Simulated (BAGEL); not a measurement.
# C5H12O (3-methyl-1-butanol) at PBE0/6-31G(d) (density fitting with cc-pvqz-jkfit, spherical functions)

Aim: the energy change on altering one bond length of C5H12O (3-methyl-1-butanol) at PBE0/6-31G* (density fitting with cc-pvqz-jkfit, spherical functions), from 2 runs. 

The results are computed with BAGEL 1.2.2.

3 further runs of the same task are left out: 3 that didn't finish. Runs told in other sessions of the task aren't counted.

## (1) Starting point

C5H12O has 18 atoms, charge 0, and is taken as a singlet. SMILES: `CC(C)CCO`. The shape is that of a PBE0-D4/def2-TZVP optimisation. This is one conformer, not always the lowest.

Some bond lengths: C1–C2 1.521 Å, C2–C3 1.522 Å, C2–C4 1.526 Å, C4–C5 1.517 Å, C5–O6 1.414 Å, C1–H7 1.093 Å, C1–H8 1.095 Å, C1–H9 1.093 Å, C2–H10 1.096 Å, C3–H11 1.092 Å, C3–H12 1.095 Å, C3–H13 1.093 Å, C4–H14 1.098 Å, C4–H15 1.099 Å, C5–H16 1.099 Å, C5–H17 1.092 Å. Some angles: C1–C2–C3 110.7°, C1–C2–C4 110.2°, C3–C2–C4 112.1°, C2–C4–C5 115.2°, C4–C5–O6 113.3°, C1–C2–H10 108.3°, C3–C2–H10 107.9°, C4–C2–H10 107.5°, C2–C1–H7 111.3°, C2–C1–H8 110.8°.

## (2) A single-point energy at PBE0/6-31G(d) (density fitting with cc-pvqz-jkfit, spherical functions)

calc.json reads:

```json
{ "bagel" : [

{
  "title" : "molecule",
  "basis" : "6-31gs.json",
  "df_basis" : "cc-pvqz-jkfit",
  "angstrom" : true,
  "geometry" : [
    { "atom" : "C", "xyz" : [    0.665220,   -0.849030,    1.713110 ] },
    { "atom" : "C", "xyz" : [   -0.159960,   -0.211150,    0.605360 ] },
    { "atom" : "C", "xyz" : [   -1.164260,   -1.205570,    0.041340 ] },
    { "atom" : "C", "xyz" : [    0.757040,    0.354030,   -0.476100 ] },
    { "atom" : "C", "xyz" : [    0.059340,    1.144540,   -1.566740 ] },
    { "atom" : "O", "xyz" : [   -0.688330,    2.238480,   -1.073170 ] },
    { "atom" : "H", "xyz" : [    0.027370,   -1.221630,    2.518620 ] },
    { "atom" : "H", "xyz" : [    1.243040,   -1.696480,    1.329490 ] },
    { "atom" : "H", "xyz" : [    1.371520,   -0.135960,    2.147090 ] },
    { "atom" : "H", "xyz" : [   -0.720750,    0.628070,    1.032860 ] },
    { "atom" : "H", "xyz" : [   -1.830010,   -0.744920,   -0.691010 ] },
    { "atom" : "H", "xyz" : [   -0.651870,   -2.042320,   -0.445600 ] },
    { "atom" : "H", "xyz" : [   -1.789310,   -1.618890,    0.836790 ] },
    { "atom" : "H", "xyz" : [    1.315110,   -0.465990,   -0.947290 ] },
    { "atom" : "H", "xyz" : [    1.511280,    0.998100,   -0.003580 ] },
    { "atom" : "H", "xyz" : [    0.799640,    1.480310,   -2.306060 ] },
    { "atom" : "H", "xyz" : [   -0.658860,    0.517500,   -2.099790 ] },
    { "atom" : "H", "xyz" : [   -0.086200,    2.830890,   -0.615330 ] }
  ]
},
{
  "title" : "ks",
  "xc_func" : "pbe0"
},
{
  "title" : "print",
  "file" : "orbitals.molden",
  "orbitals" : true
}

]}
```

The basis set 6-31G* is read from a file made from the Basis Set Exchange's data (not shown).

Launch:

```
BAGEL_NUM_THREADS=1 BAGEL calc.json > calc.out
```

The program printed:

```text
* using 1 threads per process

  ===============================================================
  ===============================================================

  *** Geometry ***

  { "atom" : "C", "xyz" : [      1.257084,     -1.604434,      3.237309 ] },
  { "atom" : "C", "xyz" : [     -0.302281,     -0.399016,      1.143965 ] },
  { "atom" : "C", "xyz" : [     -2.200133,     -2.278197,      0.078121 ] },
  { "atom" : "C", "xyz" : [      1.430598,      0.669020,     -0.899699 ] },
  { "atom" : "C", "xyz" : [      0.112136,      2.162867,     -2.960710 ] },
  { "atom" : "O", "xyz" : [     -1.300755,      4.230114,     -2.027997 ] },
  { "atom" : "H", "xyz" : [      0.051722,     -2.308546,      4.759502 ] },
  { "atom" : "H", "xyz" : [      2.349005,     -3.205883,      2.512372 ] },
  { "atom" : "H", "xyz" : [      2.591797,     -0.256927,      4.057412 ] },
  { "atom" : "H", "xyz" : [     -1.362020,      1.186880,      1.951823 ] },
  { "atom" : "H", "xyz" : [     -3.458218,     -1.407695,     -1.305820 ] },
  { "atom" : "H", "xyz" : [     -1.231856,     -3.859425,     -0.842062 ] },
  { "atom" : "H", "xyz" : [     -3.381306,     -3.059259,      1.581304 ] },
  { "atom" : "H", "xyz" : [      2.485198,     -0.880593,     -1.790119 ] },
  { "atom" : "H", "xyz" : [      2.855905,      1.886136,     -0.006765 ] },
  { "atom" : "H", "xyz" : [      1.511101,      2.797380,     -4.357822 ] },
  { "atom" : "H", "xyz" : [     -1.245065,      0.977933,     -3.968028 ] },
  { "atom" : "H", "xyz" : [     -0.162894,      5.349607,     -1.162805 ] },

  Number of auxiliary basis functions:     1248

  Since a DF basis is specified, we compute 2- and 3-index integrals:
    o Being stored without compression. Storage requirement is 0.116 GB

  Number of basis functions:      108
  Number of electrons      :       50

    * METHOD: MOLECULE                             2.70

  *** Kohn-Sham DFT ***

    * Removing 38738 points whose weight is below 1.00e-10
    * Grid points: 229570

  === Nuclear Repulsion ===
   259.4406908512

       - DIIS with orbital gradients will be used.

  === KS iteration (pbe0 / 6-31gs.json) ===
      0       -218.10989742          0.14072120           1.36
      1       -160.73448914          0.12841053           1.34
      2       -141.89584289          0.19487701           1.32
      3       -230.11816139          0.14355783           1.33
      4       -254.17179872          0.08580658           1.35
      5       -261.12210071          0.10426364           1.33
      6       -270.79272204          0.04954619           1.26
      7       -242.46783993          0.12631402           1.23
      8       -272.35276553          0.01909953           1.25
      9       -272.53008045          0.01152362           1.26
     10       -272.63993475          0.00157040           1.24
     11       -272.64157430          0.00081129           1.26
     12       -272.64204354          0.00020733           1.24
     13       -272.64207479          0.00004631           1.25
     14       -272.64207630          0.00001687           1.28
     15       -272.64207650          0.00000683           1.29
     16       -272.64207654          0.00000138           1.32
     17       -272.64207654          0.00000023           1.32
     18       -272.64207654          0.00000010           1.32
     19       -272.64207654          0.00000002           1.30
     20       -272.64207654          0.00000001           1.32
    * SCF iteration converged.

    * Permanent dipole moment:
           (   -0.586800,     0.028664,    -0.133559) a.u.

    * METHOD: KS                                  29.84

    * METHOD: PRINT                                0.03

  ===============================================================
```

Run time: 33 s. Hardware: 1 thread of Arm Neoverse V1, shared host; peak memory 1.1 GiB.

## (3) The distorted shape

input.json reads:

```json
{ "bagel": [

{
  "title": "molecule",
  "basis": "6-31gs.json",
  "df_basis": "cc-pvqz-jkfit",
  "angstrom": true,
  "geometry": [
    { "atom": "C", "xyz": [       0.977725,      -0.642383,       1.315410 ] },
    { "atom": "C", "xyz": [       0.152545,      -0.004503,       0.207660 ] },
    { "atom": "C", "xyz": [      -0.851755,      -0.998923,      -0.356360 ] },
    { "atom": "C", "xyz": [       1.069545,       0.560677,      -0.873800 ] },
    { "atom": "C", "xyz": [       0.371845,       1.351187,      -1.964440 ] },
    { "atom": "O", "xyz": [      -0.375825,       2.445127,      -1.470870 ] },
    { "atom": "H", "xyz": [       0.339875,      -1.014983,       2.120920 ] },
    { "atom": "H", "xyz": [       1.555545,      -1.489833,       0.931790 ] },
    { "atom": "H", "xyz": [       1.684025,       0.070687,       1.749390 ] },
    { "atom": "H", "xyz": [      -0.408245,       0.834717,       0.635160 ] },
    { "atom": "H", "xyz": [      -1.517505,      -0.538273,      -1.088710 ] },
    { "atom": "H", "xyz": [      -0.339365,      -1.835673,      -0.843300 ] },
    { "atom": "H", "xyz": [      -1.789310,      -1.618890,       0.836790 ] },
    { "atom": "H", "xyz": [       1.627615,      -0.259343,      -1.344990 ] },
    { "atom": "H", "xyz": [       1.823785,       1.204747,      -0.401280 ] },
    { "atom": "H", "xyz": [       1.112145,       1.686957,      -2.703760 ] },
    { "atom": "H", "xyz": [      -0.346355,       0.724147,      -2.497490 ] },
    { "atom": "H", "xyz": [       0.226305,       3.037537,      -1.013030 ] }
  ]
},

{
  "title": "ks",
  "xc_func": "pbe0"
},

{
  "title": "print",
  "file": "orbitals.molden",
  "orbitals": true
}

]}
```

The basis set 6-31G* is read from a file made from the Basis Set Exchange's data (not shown).

Launch:

```
BAGEL_NUM_THREADS=1 BAGEL input.json > input.out
```

The program printed:

```text
* using 1 threads per process

  ===============================================================
  ===============================================================

  *** Geometry ***

  { "atom" : "C", "xyz" : [      1.847632,     -1.213928,      2.485765 ] },
  { "atom" : "C", "xyz" : [      0.288268,     -0.008509,      0.392421 ] },
  { "atom" : "C", "xyz" : [     -1.609584,     -1.887691,     -0.673423 ] },
  { "atom" : "C", "xyz" : [      2.021147,      1.059526,     -1.651243 ] },
  { "atom" : "C", "xyz" : [      0.702685,      2.553373,     -3.712254 ] },
  { "atom" : "O", "xyz" : [     -0.710206,      4.620620,     -2.779541 ] },
  { "atom" : "H", "xyz" : [      0.642271,     -1.918040,      4.007958 ] },
  { "atom" : "H", "xyz" : [      2.939554,     -2.815376,      1.760828 ] },
  { "atom" : "H", "xyz" : [      3.182346,      0.133579,      3.305868 ] },
  { "atom" : "H", "xyz" : [     -0.771471,      1.577387,      1.200278 ] },
  { "atom" : "H", "xyz" : [     -2.867669,     -1.017189,     -2.057364 ] },
  { "atom" : "H", "xyz" : [     -0.641307,     -3.468919,     -1.593606 ] },
  { "atom" : "H", "xyz" : [     -3.381306,     -3.059259,      1.581304 ] },
  { "atom" : "H", "xyz" : [      3.075747,     -0.490087,     -2.541663 ] },
  { "atom" : "H", "xyz" : [      3.446454,      2.276642,     -0.758309 ] },
  { "atom" : "H", "xyz" : [      2.101649,      3.187887,     -5.109366 ] },
  { "atom" : "H", "xyz" : [     -0.654516,      1.368440,     -4.719572 ] },
  { "atom" : "H", "xyz" : [      0.427654,      5.740113,     -1.914349 ] },

  Number of auxiliary basis functions:     1248

  Since a DF basis is specified, we compute 2- and 3-index integrals:
    o Being stored without compression. Storage requirement is 0.116 GB

  Number of basis functions:      108
  Number of electrons      :       50

    * METHOD: MOLECULE                             2.64

  *** Kohn-Sham DFT ***

    * Removing 38055 points whose weight is below 1.00e-10
    * Grid points: 230253

  === Nuclear Repulsion ===
   257.5981483905

       - DIIS with orbital gradients will be used.

  === KS iteration (pbe0 / 6-31gs.json) ===
      0       -217.98785124          0.14125953           1.29
      1       -158.10770767          0.12935525           1.29
      2        -92.33931137          0.19826160           1.37
      3       -232.08580026          0.13873422           1.35
      4       -255.04506560          0.08130997           1.34
      5       -263.07494419          0.08699007           1.27
      6       -271.74141681          0.03165029           1.27
      7       -272.02920008          0.02443428           1.27
      8       -272.53894245          0.00554381           1.26
      9       -272.56126289          0.00263817           1.32
     10       -272.56717712          0.00049144           1.29
     11       -272.56734363          0.00015767           1.29
     12       -272.56736386          0.00002604           1.27
     13       -272.56736420          0.00001509           1.31
     14       -272.56736439          0.00000266           1.33
     15       -272.56736439          0.00000105           1.31
     16       -272.56736439          0.00000029           1.33
     17       -272.56736439          0.00000006           1.36
     18       -272.56736439          0.00000003           1.35
     19       -272.56736439          0.00000001           1.33
    * SCF iteration converged.

    * Permanent dipole moment:
           (   -0.781753,    -0.121267,     0.042374) a.u.

    * METHOD: KS                                  28.86

    * METHOD: PRINT                                0.03

  ===============================================================
```

It took 32 s on 1 thread of Arm Neoverse V1, shared host; peak memory 1.1 GiB.

## (4) Summary of results

At PBE0/6-31G* (density fitting with cc-pvqz-jkfit, spherical functions):

| quantity | value |
| --- | --- |
| first shape: total energy | -272.64208 Eh |
| first shape: dipole moment | 1.53 D |
| first shape: HOMO energy | -7.41 eV |
| first shape: LUMO energy | 2.33 eV |
| first shape: HOMO–LUMO gap | 9.74 eV |
| distorted shape: total energy | -272.56736 Eh |
| distorted shape: dipole moment | 2.01 D |
| distorted shape: HOMO energy | -7.52 eV |
| distorted shape: LUMO energy | 0.50 eV |
| distorted shape: HOMO–LUMO gap | 8.01 eV |
| energy change with the C3–H13 bond stretched from 1.093 to 1.639 Å | 2.033 eV |

What this shows: With the C3–H13 bond stretched from 1.093 to 1.639 Å the energy rises by 2.03 eV (47 kcal/mol). The first shape isn't relaxed at this level, so the change isn't measured from a minimum.
